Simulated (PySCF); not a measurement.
# UM06-2X/STO-3G run of SiNH4 (SMILES [NH][SiH3])

What is the energy change on altering one bond length of SiNH4 at UM06-2X/STO-3G? Input form: a Python script.

The calculation is run with PySCF 2.14.0.

7 further runs of the same task are left out: 7 set aside as unsound or not needed.

## Step 1: The structure to begin with

The species is SiNH4 (6 atoms), meant as a doublet with charge 0. SMILES: `[NH][SiH3]`. The shape is that of a PBE0-D4/def2-TZVP optimisation.

Bond lengths: N1–Si2 1.753 Å, N1–H3 1.023 Å, Si2–H4 1.491 Å, Si2–H5 1.491 Å, Si2–H6 1.481 Å. Angles: N1–Si2–H4 110.8°, N1–Si2–H5 109.1°, N1–Si2–H6 109.3°, Si2–N1–H3 111.9°, H4–Si2–H5 108.6°, H4–Si2–H6 109.5°, H5–Si2–H6 109.5°.

## Step 2: A single-point energy at UM06-2X/STO-3G

File start.xyz:

```xyz
6
H4NSi
N      0.592100    -0.835200     0.909500
Si    -0.203700     0.347600    -0.110000
H      0.922800    -1.640700     0.372700
H     -1.310600    -0.282300    -0.885500
H      0.789500     0.911800    -1.068900
H     -0.748100     1.434800     0.736200
```

File run.py:

```python
from pyscf import gto, dft

system = gto.M(
    atom='start.xyz',
    verbose=4,
    max_memory=1860,
    charge=0,
    spin=1,
    basis='sto-3g',
)

myscf = dft.UKS(system, xc='m06-2x')
myscf.grids.level = 5
myscf.conv_tol = 1e-10
myscf.kernel()
if not myscf.converged:
    myscf = myscf.newton().run(myscf.mo_coeff, myscf.mo_occ)

e_tot = myscf.e_tot
print(f'total energy: {e_tot:.8f} hartree')
```

Run with:

```sh
$ OMP_NUM_THREADS=1 python run.py
```

Log:

```text
PySCF version 2.14.0

[... 105 lines left out ...]
converged SCF energy = -342.481420972884  <S^2> = 0.75322622  2S+1 = 2.0032236
total energy: -342.48142097 hartree
```

It took 8.1 s on 1 thread of Arm Neoverse V1, shared host; peak memory 0.21 GiB.

## Step 3: The distorted shape, same level

File calc.py:

```python
from pyscf import gto, dft

mol = gto.M(
    atom=[
    ('N', (0.327553, -0.190831, 1.338919)),
    ('Si', (-0.468247, 0.991969, 0.319419)),
    ('H', (0.922800, -1.640700, 0.372700)),
    ('H', (-1.575147, 0.362069, -0.456081)),
    ('H', (0.524953, 1.556169, -0.639481)),
    ('H', (-1.012647, 2.079169, 1.165619)),
],
    spin=1,
    charge=0,
    basis='sto-3g',
    verbose=3,
    max_memory=1860,
)

mf = dft.UKS(mol, xc='m06-2x')
mf.conv_tol = 1e-10
mf.grids.level = 5
mf.kernel()
if not mf.converged:
    mf = mf.newton().run(mf.mo_coeff, mf.mo_occ)

e_tot = mf.e_tot
print('E(%s) = %.9f' % ('M06-2X', e_tot))
```

Run with:

```sh
$ OMP_NUM_THREADS=1 python calc.py
```

Log:

```text
converged SCF energy = -342.323757438284  <S^2> = 0.89905908  2S+1 = 2.1438835
E(M06-2X) = -342.323757438
```

It took 9.9 s on 1 thread of Arm Neoverse V1, shared host; peak memory 0.21 GiB.

## Step 4: Results

At UM06-2X/STO-3G:

| quantity | value |
| --- | --- |
| first shape: total energy | -342.48142 Eh |
| first shape: dipole moment | 1.52 D |
| first shape: HOMO energy (highest over α and β) | -5.74 eV |
| first shape: LUMO energy (lowest over α and β) | 2.58 eV |
| first shape: ⟨S²⟩ | 0.753 |
| distorted shape: total energy | -342.32376 Eh |
| distorted shape: dipole moment | 1.26 D |
| distorted shape: HOMO energy (highest over α and β) | -5.98 eV |
| distorted shape: LUMO energy (lowest over α and β) | 1.68 eV |
| distorted shape: ⟨S²⟩ | 0.899 |
| energy change with the N1–H3 bond stretched from 1.023 to 1.841 Å | 4.290 eV |

**Reading.** With the N1–H3 bond stretched from 1.023 to 1.841 Å the energy rises by 4.29 eV (414 kJ/mol). The first shape isn't relaxed at this level, so the change isn't measured from a minimum. The minimal basis adds a large error of its own. Mulliken charges (first shape) run from -0.40 on N1 to +0.64 on Si2; they depend strongly on the basis. ⟨S²⟩ (distorted shape) is 0.90 where a pure doublet has 0.75: the reference is spin-contaminated.
